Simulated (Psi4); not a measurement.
# AlH3SO (SMILES [OH][AlH][SH]) at MP2/def2-TZVPD (sweep point 8)

Aim: the vertical ionisation energy of AlH3SO at MP2/def2-TZVPD (sweep point 8), from 2 runs. Input form: a Python script.

Program for the calculation: Psi4 1.11.

4 further runs of the same task are left out: 2 that didn't finish, 2 set aside as unsound or not needed.

### 1 The system as given

AlH3SO: 6 atoms, total charge 0, spin state singlet. As SMILES, `[OH][AlH][SH]`. Geometry: relaxed at PBE0-D4/def2-TZVP. This is one conformer, not always the lowest.

Bond lengths: O1–Al2 1.690 Å, Al2–S3 2.186 Å, O1–H4 0.955 Å, Al2–H5 1.569 Å, S3–H6 1.344 Å. Angles: O1–Al2–S3 122.3°, O1–Al2–H5 118.4°, S3–Al2–H5 119.3°, Al2–O1–H4 126.2°, Al2–S3–H6 94.2°.

### 2 The energy at MP2/def2-TZVPD (sweep point 8)

alh3os.py reads:

```python
import psi4

psi4.set_memory(1600000000)
psi4.set_num_threads(1)
psi4.set_output_file('run.log', False)

mol = psi4.geometry("""
0 1
O     -1.108900    -0.531100    -0.885000
Al     0.267100     0.390800    -0.551000
S      1.228200     0.385700     1.412200
H     -1.564400    -1.105800    -0.273700
H      0.868700     1.276400    -1.698100
H      0.351400    -0.480000     1.949300
symmetry c1
""")

options = {'puream': True, 'scf_type': 'pk', 'num_frozen_docc': 11, 'mp2_type': 'conv'}
psi4.set_options(options)

e, wfn = psi4.energy("mp2/def2-TZVPD", return_wfn=True)
print(f'mp2/def2-TZVPD energy: {e:.10f} Eh')
for k, v in sorted(psi4.core.scalar_variables().items()):
    print(f'{k:45s} {v:18.10f}')
```

Launch:

```console
$ python alh3os.py
```

run.log:

```text
[...]
  Running in c1 symmetry.
[...]
  Nuclear repulsion =  131.686377877149908
[...]
  Multiplicity = 1
[...]
  Nalpha       = 20
  Nbeta        = 20
[...]
    Number of basis functions: 156
[...]
   @RHF iter   1:  -716.08505360690992   -8.42177e-01   3.75843e-03 ADIIS/DIIS
[...]
   @RHF iter  11:  -716.21782664844613   -1.77351e-11   6.78034e-09 DIIS
[...]
    Orbital Energies [Eh]
    ---------------------
    Doubly Occupied:
       1A    -91.946547     2A    -58.490050     3A    -20.549386
       4A     -8.953151     5A     -6.634581     6A     -6.633723
       7A     -6.633216     8A     -4.904726     9A     -3.220748
      10A     -3.219281    11A     -3.218354    12A     -1.316355
      13A     -0.956698    14A     -0.699674    15A     -0.563578
      16A     -0.545132    17A     -0.512660    18A     -0.484982
      19A     -0.428583    20A     -0.389062
[...]
  @RHF Final Energy:  -716.21782664844613
   => Energetics <=
    Nuclear Repulsion Energy =            131.6863778771499085
    One-Electron Energy =               -1255.2074340295371258
    Two-Electron Energy =                 407.3032295039409973
    Total Energy =                       -716.2178266484462483
[...]
 Multipole Moments:
 ------------------------------------------------------------------------------------
     Multipole            Electronic (a.u.)      Nuclear  (a.u.)        Total (a.u.)
 ------------------------------------------------------------------------------------
 L = 1.  Multiply by 2.5417464519 to convert [e a0] to [Debye]
 Dipole X            :          0.8801057           -1.2411211           -0.3610153
 Dipole Y            :          0.6038865           -0.9906190           -0.3867325
 Dipole Z            :          0.1795176            0.1271209            0.3066385
 Magnitude           :                                                    0.6114910
[...]
	SCS-MP2 Total Energy (a.u.)        :  -716.70636338077009
	SOS-MP2 Total Energy (a.u.)        :  -716.66774822302943
	SCSN-MP2 Total Energy (a.u.)       :  -716.42171468131642
[...]
	SOS-PI-MP2 Total Energy (a.u.)     :  -716.74273515212656
[...]
	MP2 Total Energy (a.u.)            :  -716.70860676715392
[...]
```

The script printed:

```text
mp2/def2-TZVPD energy: -716.7086067672 Eh
CURRENT CORRELATION ENERGY                         -0.4907801187
CURRENT ENERGY                                   -716.7086067672
CURRENT REFERENCE ENERGY                         -716.2178266484
DD SOLVATION ENERGY                                 0.0000000000
HF KINETIC ENERGY                                 716.1351511267
HF POTENTIAL ENERGY                             -1432.3529777752
HF TOTAL ENERGY                                  -716.2178266484
HF VIRIAL RATIO                                     2.0001154468
MP2 CORRELATION ENERGY                             -0.4907801187
MP2 DOUBLES ENERGY                                 -0.4907801187
MP2 OPPOSITE-SPIN CORRELATION ENERGY               -0.3749346455
MP2 SAME-SPIN CORRELATION ENERGY                   -0.1158454732
MP2 SINGLES ENERGY                                  0.0000000000
MP2 TOTAL ENERGY                                 -716.7086067672
NUCLEAR REPULSION ENERGY                          131.6863778771
ONE-ELECTRON ENERGY                             -1255.2074340295
PCM POLARIZATION ENERGY                             0.0000000000
PE ENERGY                                           0.0000000000
SCF ITERATION ENERGY                             -716.2178266484
SCF ITERATIONS                                     11.0000000000
SCF TOTAL ENERGY                                 -716.2178266484
SCS(N)-MP2 CORRELATION ENERGY                      -0.2038880329
SCS(N)-MP2 TOTAL ENERGY                          -716.4217146813
SCS-MP2 CORRELATION ENERGY                         -0.4885367323
SCS-MP2 TOTAL ENERGY                             -716.7063633808
SCS-MP2-VDW CORRELATION ENERGY                     -0.5378390828
SCS-MP2-VDW TOTAL ENERGY                         -716.7556657313
SOS-MP2 CORRELATION ENERGY                         -0.4499215746
SOS-MP2 TOTAL ENERGY                             -716.6677482230
SOS-PI-MP2 CORRELATION ENERGY                      -0.5249085037
SOS-PI-MP2 TOTAL ENERGY                          -716.7427351521
TWO-ELECTRON ENERGY                               407.3032295039
```

It took 31 s on 1 thread of Intel Xeon 6975P-C (Granite Rapids), shared host; peak memory 1.3 GiB.

### 3 The doublet cation at the same level

job.py reads:

```python
import psi4

psi4.set_memory('1600 MB')
psi4.set_num_threads(1)
psi4.set_output_file('run.log', False)

mol = psi4.geometry("""
1 2
O     -1.108900    -0.531100    -0.885000
Al     0.267100     0.390800    -0.551000
S      1.228200     0.385700     1.412200
H     -1.564400    -1.105800    -0.273700
H      0.868700     1.276400    -1.698100
H      0.351400    -0.480000     1.949300
symmetry c1
""")

psi4.set_options({
    'basis': 'def2-TZVPD',
    'reference': 'uhf',
    'puream': True,
    'scf_type': 'pk',
    'num_frozen_docc': 11,
    'mp2_type': 'conv',
    'maxiter': 150,
})

result, w = psi4.energy('mp2', molecule=mol, return_wfn=True)
print(f'total energy {result:.8f} hartree = {result * 27.211386:.5f} eV')
for k, v in sorted(psi4.core.scalar_variables().items()):
    print(f'{k:45s} {v:18.10f}')
```

Launch:

```console
$ python job.py
```

run.log:

```text
[...]
  Running in c1 symmetry.
[...]
  Nuclear repulsion =  131.686377877149908
[...]
  Multiplicity = 2
[...]
  Nalpha       = 20
  Nbeta        = 19
[...]
    Number of basis functions: 156
[...]
   @UHF iter   1:  -715.72628403013448   -4.83407e-01   3.75494e-03 DIIS/ADIIS
[...]
   @UHF iter  15:  -715.88238892375546   -1.65983e-11   8.48749e-09 DIIS
[...]
   @S^2 Observed:                7.639539273E-01
[...]
    Orbital Energies [Eh]
    ---------------------
    Alpha Occupied:
       1A    -92.299160     2A    -58.704895     3A    -20.726904
       4A     -9.303876     5A     -6.999959     6A     -6.981048
       7A     -6.980073     8A     -5.120257     9A     -3.435861
      10A     -3.434897    11A     -3.432654    12A     -1.489534
      13A     -1.311736    14A     -0.879221    15A     -0.857287
      16A     -0.781492    17A     -0.776913    18A     -0.695956
      19A     -0.682840    20A     -0.651544
    Alpha Virtual:
      21A     -0.127433    22A     -0.123707    23A     -0.108640
      24A     -0.074770    25A     -0.067733    26A     -0.067154
[...]
  @UHF Final Energy:  -715.88238892375546
   => Energetics <=
    Nuclear Repulsion Energy =            131.6863778771499085
    One-Electron Energy =               -1245.0303374149741558
    Two-Electron Energy =                 397.4615706140688189
    Total Energy =                       -715.8823889237554567
  UHF NO Occupations:
  HONO-2 :   18  A 1.9994902
  HONO-1 :   19  A 1.9939831
[...]
 Multipole Moments:
 ------------------------------------------------------------------------------------
     Multipole            Electronic (a.u.)      Nuclear  (a.u.)        Total (a.u.)
 ------------------------------------------------------------------------------------
 L = 1.  Multiply by 2.5417464519 to convert [e a0] to [Debye]
 Dipole X            :          1.9121402           -1.2411211            0.6710191
 Dipole Y            :          0.8440388           -0.9906190           -0.1465802
 Dipole Z            :          1.6341802            0.1271209            1.7613011
 Magnitude           :                                                    1.8904852
[...]
	SCS-MP2 Total Energy (a.u.)        :  -716.33217088300898
	SOS-MP2 Total Energy (a.u.)        :  -716.29758692734720
	SCSN-MP2 Total Energy (a.u.)       :  -716.06499220964963
[...]
	SOS-PI-MP2 Total Energy (a.u.)     :  -716.36678659461256
[...]
	MP2 Total Energy (a.u.)            :  -716.33213912706731
[...]
```

The script printed:

```text
total energy -716.33213913 hartree = -19492.39034 eV
CURRENT CORRELATION ENERGY                         -0.4497502033
CURRENT ENERGY                                   -716.3321391271
CURRENT REFERENCE ENERGY                         -715.8823889238
DD SOLVATION ENERGY                                 0.0000000000
HF KINETIC ENERGY                                 715.9504299627
HF POTENTIAL ENERGY                             -1431.8328188865
HF TOTAL ENERGY                                  -715.8823889238
HF VIRIAL RATIO                                     1.9999049640
MP2 CORRELATION ENERGY                             -0.4497502033
MP2 DOUBLES ENERGY                                 -0.4497502033
MP2 OPPOSITE-SPIN CORRELATION ENERGY               -0.3459983363
MP2 SAME-SPIN CORRELATION ENERGY                   -0.1037518670
MP2 SINGLES ENERGY                                  0.0000000000
MP2 TOTAL ENERGY                                 -716.3321391271
NUCLEAR REPULSION ENERGY                          131.6863778771
ONE-ELECTRON ENERGY                             -1245.0303374150
PCM POLARIZATION ENERGY                             0.0000000000
PE ENERGY                                           0.0000000000
SCF ITERATION ENERGY                             -715.8823889238
SCF ITERATIONS                                     15.0000000000
SCF TOTAL ENERGY                                 -715.8823889238
SCS(N)-MP2 CORRELATION ENERGY                      -0.1826032859
SCS(N)-MP2 TOTAL ENERGY                          -716.0649922096
SCS-MP2 CORRELATION ENERGY                         -0.4497819593
SCS-MP2 TOTAL ENERGY                             -716.3321708830
SCS-MP2-VDW CORRELATION ENERGY                     -0.4947538040
SCS-MP2-VDW TOTAL ENERGY                         -716.3771427277
SOS-MP2 CORRELATION ENERGY                         -0.4151980036
SOS-MP2 TOTAL ENERGY                             -716.2975869273
SOS-PI-MP2 CORRELATION ENERGY                      -0.4843976709
SOS-PI-MP2 TOTAL ENERGY                          -716.3667865946
TWO-ELECTRON ENERGY                               397.4615706141
```

It took 43 s on 1 thread of Intel Xeon 6975P-C (Granite Rapids), shared host; peak memory 1.3 GiB.

### 4 Outcome

Level: MP2/def2-TZVPD (sweep point 8), 11 core orbitals frozen.

```
                                                                  quantity          value
                                              singlet AlH3SO: total energy  -716.70861 Eh
                       singlet AlH3SO: HOMO energy (Hartree–Fock orbitals)      -10.59 eV
                       singlet AlH3SO: LUMO energy (Hartree–Fock orbitals)        1.00 eV
                     singlet AlH3SO: HOMO–LUMO gap (Hartree–Fock orbitals)       11.59 eV
              singlet AlH3SO: correlation energy (11 core orbitals frozen)     -490.8 mEh
                                              doublet cation: total energy  -716.33214 Eh
doublet cation: HOMO energy (Hartree–Fock orbitals) (highest over α and β)      -17.71 eV
 doublet cation: LUMO energy (Hartree–Fock orbitals) (lowest over α and β)       -7.93 eV
              doublet cation: correlation energy (11 core orbitals frozen)     -449.8 mEh
                         doublet cation: ⟨S²⟩ of the reference determinant          0.764
                        vertical ionisation energy (to the doublet cation)      10.244 eV
```

What this shows: The vertical ionisation energy comes to 10.24 eV (988 kJ/mol).
